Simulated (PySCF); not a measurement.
One ligand changed at a time: Mo(CO)5L. Isolated molecules, 0 K electronic values unless said otherwise. One relaxed conformer stands for each flexible species; it need not be the lowest. Multiplicities are imposed; where one is given, others were not computed. Strings in code marks are SMILES.

Computed with B3LYP-D3(BJ)/def2-TZVP // BP86-D3(BJ)/def2-SVP (PySCF). B3LYP has the VWN-RPA correlation part, as in Gaussian. 

```
species                         LUMO (eV)  HOMO–LUMO gap (eV)
------------------------------  ---------  ------------------
L = N2 ([Mo(CO)5(N2)])              -2.47                   ?
L = CS                              -2.72                4.20
L = H2S ([Mo(CO)5(H2S)])            -2.39                   ?
L = O(CH3)2                         -2.40                3.85
free ligand NCH (`C#N`)             -0.20                9.83
free ligand N(CH3)3 (`CN(C)C`)          –                6.72
```

Complete the blanks.


- L = N2 ([Mo(CO)5(N2)]), HOMO–LUMO gap (eV): 4.51
- L = H2S ([Mo(CO)5(H2S)]), HOMO–LUMO gap (eV): 4.11
